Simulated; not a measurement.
For C (rhombohedral graphite, R-3m, No. 166; start mp-169; hexagonal axes, with three layers along c; another form than the element's usual one), LDA (plane waves, PAW) gives:

| Property | Result |
|---|---|
| equilibrium lattice constant a | 2.445 Å |
| lattice parameter c | 9.972 Å |

Task: What does r²SCAN-D4 (plane waves, PAW) give for the same quantities?

Result: 
- lattice constant a: 2.453 Å (grows by 0.3 %)
- lattice parameter c: 10.115 Å (increases by 1.4 %)

Changes are worked out from the printed values.

Unless a cell is named, each level is at its own relaxed cell (LDA 8.60, r²SCAN-D4 8.79 Å³/atom).

Caveats: the cell comes from a level without a dispersion term, which matters for the spacing of layers, chains or molecules (LDA); the relaxation could not lower the start's symmetry, so the cell can be a saddle point above a distorted one (LDA, r²SCAN-D4). The program's density-functional and Hartree–Fock values are scalar-relativistic unless marked +SOC, with PAW data made under PBE.

A start named mp-… is a Materials Project structure, which can be a computed phase never made.
